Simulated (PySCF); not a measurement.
Simulated outer-valence photoelectron spectrum of `C(C)CF` (1-fluoropropane). The calculation used EOM-IP-CCSD/aug-cc-pVDZ in PySCF, restricted Hartree–Fock reference, 4 core orbitals frozen, non-relativistic, gas phase, PBE0-D3(BJ)/def2-SVP geometry.

Each root has a Gaussian of 0.3 eV full width with its one-hole share as area; cross sections and vibrations are left out, and the highest printed point is 100.

(ionisation energy (eV), intensity): (11.5, 0), (11.6, 3), (11.7, 15), (11.8, 40), (11.9, 67), (12.0, 77), (12.1, 69), (12.2, 45), (12.3, 18), (12.4, 4), (12.5, 1), (12.6, 0), (12.7, 4), (12.8, 22), (12.9, 63), (13.0, 100), (13.1, 89), (13.2, 44), (13.3, 12), (13.4, 2), (13.5, 0), (13.6, 0), (13.7, 0), (13.8, 0), (13.9, 1), (14.0, 9), (14.1, 28), (14.2, 50), (14.3, 48), (14.4, 25), (14.5, 7), (14.6, 1), (14.7, 0), (14.8, 0), (14.9, 2), (15.0, 11), (15.1, 33), (15.2, 51), (15.3, 44), (15.4, 20), (15.5, 5), (15.6, 2), (15.7, 7), (15.8, 25), (15.9, 48), (16.0, 49), (16.1, 27), (16.2, 8), (16.3, 1), (16.4, 0), (16.5, 0), (16.6, 0), (16.7, 1), (16.8, 4), (16.9, 18), (17.0, 42), (17.1, 52), (17.2, 35), (17.3, 13), (17.4, 2), (17.5, 0)

Question: Where are the maxima, and how many lines lie under the curve?

Answer: 6 maxima, at 12.0, 13.0, 14.2, 15.2, 16.0 and 17.1 eV, from 8 lines. At this width some lines have no maximum of their own.

Question: List the lines with their holes.

Answer: 
| E (eV) | leading hole (HF orbital) | area | Koopmans (eV) |
| --- | --- | --- | --- |
| 11.90 | HOMO-1 | 0.96 | 13.10 |
| 12.11 | HOMO | 0.96 | 12.97 |
| 13.00 | HOMO-3 | 0.96 | 14.21 |
| 13.06 | HOMO-2 | 0.96 | 14.13 |
| 14.24 | HOMO-4 | 0.95 | 15.42 |
| 15.22 | HOMO-5 | 0.95 | 16.66 |
| 15.95 | HOMO-6 | 0.95 | 18.03 |
| 17.09 | HOMO-7 | 0.95 | 18.79 |

The widest gap, 1.18 eV, lies between 13.06 and 14.24 eV. Only orbitals with −ε under 21 eV, eight at most, were ionised, so the high end of the curve may lack lines.

On one thread of an Arm Neoverse V1 (shared host), this took 4.3 min wall and 2.9 GiB of memory at its peak.

Conformer computed: `[CH3:1][CH2:2][CH2:3][F:4]`: C1–C2–C3–F4 180°.

One conformer stands for the species.
